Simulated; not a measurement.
Z-matrix (Å, degrees):
```
C
C 1 1.468
C 1 1.511 2 58.3
H 1 1.086 2 116.7 3 -106.0
H 1 1.086 2 120.8 3 106.1
C 2 1.314 1 149.0 3 174.9
F 3 1.365 1 118.3 2 -109.1
H 3 1.086 1 119.0 2 110.4
H 6 1.085 2 121.0 1 -173.9
H 6 1.085 2 121.4 1 5.5
```

The species carries charge 0 and has multiplicity 1.

(1) List the ωB97M-V/def2-TZVPP orbital energies in eV. (Best estimate.)

## Answers

(1) The calculation gave: Occupied: -677.35, -283.83, -282.07, -281.87, -281.73, -36.36, -27.35, -23.24, -20.16, -18.37, -17.32, -16.31, -15.39, -14.95, -14.31, -13.66, -11.14, -10.63, -10.12. Lowest empty: 1.56, 3.31, 3.82, 3.88, 4.36, 4.94, 5.55, 5.58.

Wall time of a run on this molecule: wB97M-V/def2-TZVPP single point, 15 s. It ran on 2 threads of Intel Xeon Platinum 8259CL. Shared host; development build.
